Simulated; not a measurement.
1T (CdI2-type) HfSe₂: smallest direct gap on the k points sampled by level of theory

No measured gap is used here.

```tsv
level (code)	value (eV)	cell (Å³/atom)
LDA+SOC	1.06	24.98
BLYP	1.52	45.67
PBEsol+SOC	(withheld)	24.98
PBE-D3(BJ)	1.38	24.29
PBE-D4	(withheld)	24.79
rVV10	1.36	25.77
r²SCAN+SOC	1.52	24.98
r²SCAN-D4	1.79	25.71
r²SCAN+rVV10	(withheld)	25.22
HSE06+SOC	1.97	24.98
PBE0+SOC	(withheld)	24.98
Hartree–Fock	8.16	24.98
```

### Question
Complete the blanks.

### Answer

- PBEsol+SOC, value (eV): 1.13
- PBE-D4, value (eV): 1.43
- r²SCAN+rVV10, value (eV): 1.77
- PBE0+SOC, value (eV): 2.60

At these levels the smallest gap is indirect and lower: LDA+SOC 0.16, BLYP 0.88, PBEsol+SOC 0.21, PBE-D3(BJ) 0.27, PBE-D4 0.34, rVV10 0.42, r²SCAN+SOC 0.62, r²SCAN-D4 0.85, r²SCAN+rVV10 0.79, HSE06+SOC 0.94, PBE0+SOC 1.56, Hartree–Fock 6.72 eV. Computed values are for a static lattice. Spin–orbit coupling is included only where a level's name says +SOC; with heavier elements it mostly lowers gaps and can invert bands.  BLYP has no dispersion term and lets the layers drift apart (c = 10.60 Å, against 6.16 Å in the measured cell), so its gap is that of widely separated layers, not of the real bulk crystal. Values are at the level's own equilibrium cell; LDA+SOC at the measured cell (atoms relaxed with PBEsol); PBEsol+SOC at the measured cell (atoms relaxed with PBEsol); r²SCAN+SOC at the measured cell (atoms relaxed with PBEsol); HSE06+SOC at the measured cell (atoms relaxed with PBEsol); PBE0+SOC at the measured cell (atoms relaxed with PBEsol); Hartree–Fock at the measured cell (atoms relaxed with PBEsol). Cutoffs and k meshes differ between the levels. The program's density-functional and Hartree–Fock values are scalar-relativistic unless marked +SOC, with PAW data made under PBE.
